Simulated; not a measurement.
Calculated with an electronic-structure code (gas phase, PBE0-D4/def2-TZVP geometries, no zero-point term in ΔE). CCSD(T)/CBS is the MP2 limit (def2-TZVPP, def2-QZVPP) plus CCSD(T) − MP2 in def2-TZVPP, frozen cores. This one scheme is used for every species. DFT in def2-TZVPP. B3LYP here is the variant with VWN-RPA as its local correlation; programs differ in this. One conformer a species, not always the lowest.

Reaction (substitution at a C–C bond): `C=CC(=C)O` + `FCS` → `C=C(O)SCF` + `C=C`

`C=CC(=C)O`:

Cartesian coordinates in Å:
```
C -1.734 -0.709 0.507
C -0.766 0.202 0.492
C 0.493 0.052 -0.223
C 1.442 0.994 -0.211
O 0.603 -1.123 -0.891
H -1.633 -1.644 -0.031
H -2.651 -0.541 1.059
H -0.877 1.135 1.035
H 1.290 1.909 0.343
H 2.378 0.876 -0.746
H 1.455 -1.149 -1.335
```

`FCS`:

Z-matrix (Å, degrees):
```
C
S 1 1.789
F 1 1.375 2 113.1
H 1 1.090 2 110.8 3 121.5
H 1 1.092 2 106.3 3 -118.9
H 2 1.342 1 96.6 3 -76.4
```

`C=C(O)SCF`:

```xyz
11

C     2.041   -0.210    0.508
C     0.885   -0.180   -0.148
O     0.727    0.527   -1.288
S    -0.496   -1.129    0.406
C    -1.792    0.094    0.263
F    -2.190    0.285   -1.052
H     2.117   -0.714    1.459
H     2.915    0.272    0.090
H    -0.099    0.279   -1.719
H    -1.460    1.056    0.654
H    -2.648   -0.281    0.827
```

`C=C`:

Cartesian coordinates in Å:
```
C -0.475 0.063 0.456
C 0.475 -0.063 -0.456
H -0.351 -0.319 1.464
H -1.416 0.554 0.234
H 0.351 0.319 -1.464
H 1.416 -0.555 -0.234
```

```tsv
level	ΔE (kcal/mol)	difference from CCSD(T)/CBS
PBE-D4	5.7	-0.5
r2SCAN-D4	6.5	0.3
PBE0-D4	6.7	0.5
B3LYP-D4	6.4	0.2
ωB97X-V	5.9	-0.3
ωB97M-V	5.7	-0.5
B2PLYP	6.8	0.6
PBE	6.3	0.1
r2SCAN	6.6	0.4
PBE0	7.2	1.0
B3LYP	7.3	1.1
HF/def2-TZVPP	9.5	3.3
MP2/def2-TZVPP	6.2	0.0
SCS-MP2/def2-TZVPP	6.5	0.3
CCSD/def2-TZVPP	7.3	1.1
CCSD(T)/def2-TZVPP	6.6	0.4
HF/def2-QZVPP	9.5	3.3
MP2/def2-QZVPP	6.1	-0.1
SCS-MP2/def2-QZVPP	6.3	0.1
HF/CBS(def2)	9.6	3.4
MP2/CBS(def2)	5.9	-0.3
CCSD/CBS(def2)	6.9	0.7
CCSD(T)/CBS	6.2	0
```

Largest T1 diagnostic among the species: 0.013.

The D4 term adds −0.9 kcal/mol with B3LYP and −0.5 kcal/mol with PBE0; it sums over pairs of atoms, weighted by their polarisabilities, and B3LYP, whose exchange is more repulsive, gets the larger term. In def2-TZVPP, CCSD(T) changes the Hartree–Fock value by −2.9 kcal/mol (the triples alone add −0.7 kcal/mol) and MP2 changes it by −3.2 kcal/mol. From PBE to PBE0 (25 % exact exchange), in def2-TZVPP and without D4, ΔE moves by +0.9 kcal/mol.

CCSD(T)/CBS has its own doubt, a few kJ/mol and more with outer-core shells, so smaller differences from it don't rank the levels.

Wall-clock times of runs on species here (6 to 11 atoms): PBE-D4/def2-TZVPP single point (4 runs), 0.65 to 2.7 s each on 2 to 4 threads; B3LYP-D4/def2-TZVPP single point (4 runs), 0.85 to 4.8 s each on 2 to 4 threads; B97M-V/def2-TZVPP single point (2 runs), 1.6 to 4.9 s each on 2 threads; CCSD(T)/def2-QZVPP single point, 7 s on one NVIDIA H100 GPU, with 2 threads; CCSD(T)/def2-TZVPP single point (4 runs), 2.7 s to 2.3 min each on 2 to 4 threads, plus one NVIDIA H100 GPU for one of the runs; PBE0-D4/def2-TZVP vibrational analysis (2 runs), 12 to 38 s each on 2 threads. They ran on various AMD EPYC, Arm Neoverse and Intel Xeon processors. The hosts and some GPUs were shared, so the times are rough. The program was a development build.
